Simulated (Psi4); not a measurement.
# BNH3Cl (SMILES NBCl): TPSSh/aug-cc-pVDZ

Aim: the vertical singlet–triplet gap of BNH3Cl at TPSSh/aug-cc-pVDZ, from 2 runs. 

Program for the calculation: Psi4 1.11.

**1. The molecule**

BNH3Cl has 6 atoms, charge 0, and is taken as a singlet. SMILES: `NBCl`. Geometry: relaxed at PBE0-D4/def2-TZVP.

Bond lengths: N1–B2 1.383 Å, B2–Cl3 1.768 Å, N1–H4 1.005 Å, N1–H5 1.006 Å, B2–H6 1.191 Å. Angles: N1–B2–Cl3 119.7°, N1–B2–H6 121.5°, Cl3–B2–H6 118.8°, B2–N1–H4 122.2°, B2–N1–H5 123.2°, H4–N1–H5 114.7°.

**2. The energy at TPSSh/aug-cc-pVDZ**

The input, input.json:

```json
{
  "schema_name": "qcschema_input",
  "schema_version": 1,
  "molecule": {
    "schema_name": "qcschema_molecule",
    "schema_version": 2,
    "symbols": ["N", "B", "Cl", "H", "H", "H"],
    "geometry": [-0.74757565, -0.01473986, -1.24343979, 0.69844278, -0.30027748, 0.91406053, 1.00136587, 2.24745128, 3.05379742, -0.96716183, -1.41597179, -2.50691068, -1.66031337, 1.59587371, -1.67845474, 1.75517762, -2.23346731, 1.37401987],
    "molecular_charge": 0,
    "molecular_multiplicity": 1,
    "fix_symmetry": "c1"
  },
  "driver": "energy",
  "model": {
    "method": "tpssh",
    "basis": "aug-cc-pVDZ"
  },
  "keywords": {
    "puream": true,
    "e_convergence": 1e-09,
    "d_convergence": 1e-08,
    "scf_type": "pk",
    "dft_radial_points": 99,
    "dft_spherical_points": 590
  }
}
```

On the command line:

```
$ psi4 --qcschema input.json -n 1 --memory 2200MB
```

stdout:

```text
Psi4 1.11 release

   => Loading Basis Set <=

    Name: AUG-CC-PVDZ
    Role: ORBITAL
    Keyword: BASIS

         ---------------------------------------------------------
                                   SCF
                              RKS Reference
                        1 Threads,   2098 MiB Core
         ---------------------------------------------------------

  ==> Geometry <==

    Molecular point group: c1
    Full point group: C1

    Geometry (in Bohr), charge = 0, multiplicity = 1:

       Center              X                  Y                   Z               Mass
    ------------   -----------------  -----------------  -----------------  -----------------
         N           -1.245292509021    -1.173524839805    -2.776748080038    14.003074004430
         B            0.200725920979    -1.459062459805    -0.619247760038    11.009305360000
         CL           0.503649010979     1.088666300195     1.520489129962    34.968852682000
         H           -1.464878689021    -2.574756769805    -4.040218970038     1.007825032230
         H           -2.158030229021     0.437088730195    -3.211763030038     1.007825032230
         H            1.257460760979    -3.392252289805    -0.159288420038     1.007825032230

  Running in c1 symmetry.

  Rotational constants: A =      1.72123  B =      0.18407  C =      0.16629 [cm^-1]
  Rotational constants: A =  51601.11511  B =   5518.26153  C =   4985.14630 [MHz]
  Nuclear repulsion =   85.398153575896458

  Charge       = 0
  Multiplicity = 1
  Electrons    = 32
  Nalpha       = 16
  Nbeta        = 16

  ==> Algorithm <==

  SCF Algorithm Type is PK.
  DIIS enabled.
  MOM disabled.
  Fractional occupation disabled.
  Guess Type is SAD.
  Energy threshold   = 1.00e-09
  Density threshold  = 1.00e-08
  Integral threshold = 1.00e-12

  ==> Primary Basis <==

  Basis Set: AUG-CC-PVDZ
    Blend: AUG-CC-PVDZ
    Number of shells: 44
    Number of basis functions: 100
    Number of Cartesian functions: 106
    Spherical Harmonics?: true
    Max angular momentum: 2

  ==> DFT Potential <==

   => LibXC <=

    Version 7.1.2

   => Composite Functional: TPSSH <=

    TPSSh Hyb-GGA Exchange-Correlation Functional

    Deriv               =              1
    GGA                 =           TRUE
    Meta                =           TRUE

    Exchange Hybrid     =           TRUE
    MP2 Hybrid          =          FALSE

   => Exchange Functionals <=

    0.9000   Tao, Perdew, Staroverov & Scuseria

   => Exact (HF) Exchange <=

    0.1000               HF

   => Correlation Functionals <=

    1.0000   Tao, Perdew, Staroverov & Scuseria

   => LibXC Density Thresholds  <==

    XC_HYB_MGGA_XC_TPSSH:  1.00E-15

   => Molecular Quadrature <=

    Radial Scheme          =       TREUTLER
    Pruning Scheme         =           NONE
    Nuclear Scheme         =       TREUTLER

    Blocking Scheme        =         OCTREE
    BS radius alpha        =              1
    Pruning alpha          =              1
    Radial Points          =             99
    Spherical Points       =            590
    Total Points           =         337828
    Total Blocks           =           2489
    Max Points             =            256
    Max Functions          =            100
    Weights Tolerance      =       1.00E-15

  ==> Integral Setup <==

  Using in-core PK algorithm.
   Calculation information:
      Number of atoms:                   6
      Number of AO shells:              44
      Number of primitives:            124
      Number of atomic orbitals:       106
      Number of basis functions:       100

      Integral cutoff                 1.00e-12
      Number of threads:                 1

  Performing in-core PK
  Using 25507550 doubles for integral storage.
  We computed 490130 shell quartets total.
  Whereas there are 490545 unique shell quartets.

  ==> DiskJK: Disk-Based J/K Matrices <==

    J tasked:                  Yes
    K tasked:                  Yes
    wK tasked:                  No
    Memory [MiB]:              762
    Schwarz Cutoff:          1E-12

  Cached 33.3% of DFT collocation blocks in 0.778 [GiB].

  Minimum eigenvalue in the overlap matrix is 2.5275255041E-04.
  Reciprocal condition number of the overlap matrix is 2.8285048882E-05.
    Using symmetric orthogonalization.

  ==> Pre-Iterations <==

  SCF Guess: Superposition of Atomic Densities via on-the-fly atomic UHF (no occupation information).

   -------------------------
    Irrep   Nso     Nmo
   -------------------------
     A        100     100
   -------------------------
    Total     100     100
   -------------------------

  ==> Iterations <==

                        Total Energy        Delta E     RMS |[F,P]|

   @RKS iter SAD:  -541.23747622947542   -5.41237e+02   0.00000e+00
   @RKS iter   1:  -541.37008216133393   -1.32606e-01   8.79694e-03 ADIIS/DIIS
   @RKS iter   2:  -540.67709040957652    6.92992e-01   1.35307e-02 ADIIS/DIIS
   @RKS iter   3:  -541.72260460869973   -1.04551e+00   1.28012e-03 ADIIS/DIIS
   @RKS iter   4:  -541.72850112789092   -5.89652e-03   8.48112e-04 ADIIS/DIIS
   @RKS iter   5:  -541.73267844257464   -4.17731e-03   1.50320e-04 ADIIS/DIIS
   @RKS iter   6:  -541.73280432506783   -1.25882e-04   3.96640e-05 DIIS
   @RKS iter   7:  -541.73281347102068   -9.14595e-06   5.71565e-06 DIIS
   @RKS iter   8:  -541.73281366959554   -1.98575e-07   1.50007e-06 DIIS
   @RKS iter   9:  -541.73281368200617   -1.24106e-08   1.89888e-07 DIIS
   @RKS iter  10:  -541.73281368220614   -1.99975e-10   6.06342e-08 DIIS
   @RKS iter  11:  -541.73281368222740   -2.12594e-11   3.53809e-09 DIIS
  Energy and wave function converged.

  ==> Post-Iterations <==

   Electrons on quadrature grid:
      Ntotal   =   31.9999998018 ; deviation = -1.982e-07

    Orbital Energies [Eh]
    ---------------------

    Doubly Occupied:

       1A   -101.375355     2A    -14.279757     3A     -9.367067
       4A     -7.112837     5A     -7.107440     6A     -7.105981
       7A     -6.739929     8A     -0.875660     9A     -0.798553
      10A     -0.523012    11A     -0.513776    12A     -0.417311
      13A     -0.357759    14A     -0.338364    15A     -0.289925
      16A     -0.282132

    Virtual:

      17A     -0.014168    18A     -0.011257    19A      0.014491
      20A      0.022572    21A      0.033039    22A      0.041928
      23A      0.057150    24A      0.068956    25A      0.097072
      26A      0.102662    27A      0.103980    28A      0.111096
      29A      0.125014    30A      0.129171    31A      0.144103
      32A      0.153364    33A      0.177582    34A      0.181858
      35A      0.208710    36A      0.215790    37A      0.227126
      38A      0.255490    39A      0.260622    40A      0.310771
      41A      0.316901    42A      0.334730    43A      0.359129
      44A      0.361613    45A      0.380634    46A      0.385421
      47A      0.397970    48A      0.415804    49A      0.436739
      50A      0.462441    51A      0.476985    52A      0.481329
      53A      0.487909    54A      0.512196    55A      0.518332
      56A      0.523105    57A      0.590608    58A      0.607300
      59A      0.635610    60A      0.668931    61A      0.676337
      62A      0.739553    63A      0.761339    64A      0.789700
      65A      0.816753    66A      0.925274    67A      0.931574
      68A      0.999460    69A      1.005883    70A      1.043314
      71A      1.084651    72A      1.095846    73A      1.140841
      74A      1.147783    75A      1.198974    76A      1.217038
      77A      1.227576    78A      1.288708    79A      1.300853
      80A      1.333344    81A      1.499195    82A      1.609097
      83A      1.631567    84A      1.725956    85A      1.773809
      86A      1.870292    87A      1.919062    88A      1.933148
      89A      1.992984    90A      2.056022    91A      2.118677
      92A      2.159203    93A      2.343696    94A      2.369288
      95A      2.406481    96A      2.428166    97A      2.602646
      98A      2.858316    99A      3.057161   100A      3.229720

    Final Occupation by Irrep:
              A
    DOCC [    16 ]
    NA   [    16 ]
    NB   [    16 ]

  @RKS Final Energy:  -541.73281368222740

   => Energetics <=

    Nuclear Repulsion Energy =             85.3981535758964583
    One-Electron Energy =                -914.3931364690859027
    Two-Electron Energy =                 323.7652037572555628
    DFT Exchange-Correlation Energy =     -36.5030345462935415
    Empirical Dispersion Energy =           0.0000000000000000
    VV10 Nonlocal Energy =                  0.0000000000000000
    Total Energy =                       -541.7328136822274018

Computation Completed

Properties will be evaluated at   0.000000,   0.000000,   0.000000 [a0]

Properties computed using the SCF density matrix

 Multipole Moments:

 ------------------------------------------------------------------------------------
     Multipole            Electronic (a.u.)      Nuclear  (a.u.)        Total (a.u.)
 ------------------------------------------------------------------------------------

 L = 1.  Multiply by 2.5417464519 to convert [e a0] to [Debye]
 Dipole X            :          1.0646833           -1.5168329           -0.4521496
 Dipole Y            :          2.2381800           -2.5325794           -0.2943994
 Dipole Z            :          3.1735425           -4.0964306           -0.9228881
 Magnitude           :                                                    1.0690335

 ------------------------------------------------------------------------------------

	total time  =         59 seconds =       0.98 minutes

    Psi4 run time: 0:00:59.78
```

The result, in JSON:

```text
{
 "driver": "energy",
 "model": {
  "method": "tpssh",
  "basis": "aug-cc-pVDZ"
 },
 "success": true,
 "return_result": -541.7328136822274,
 "properties": {
  "calcinfo_nbasis": 100,
  "calcinfo_nmo": 100,
  "calcinfo_nalpha": 16,
  "calcinfo_nbeta": 16,
  "calcinfo_natom": 6,
  "nuclear_repulsion_energy": 85.39815357589646,
  "return_energy": -541.7328136822274,
  "scf_one_electron_energy": -914.3931364690859,
  "scf_two_electron_energy": 323.76520375725556,
  "scf_xc_energy": -36.50303454629354,
  "scf_dipole_moment": [-0.4521496446860134, -0.2943994450935108, -0.922888066347054],
  "scf_total_energy": -541.7328136822274,
  "scf_iterations": 11
 }
}
```

Wall time 62 s (1 thread of AMD EPYC 7R43 (Zen 3), shared host); peak memory 1.3 GiB.

(Continued in part 2 of 2.)
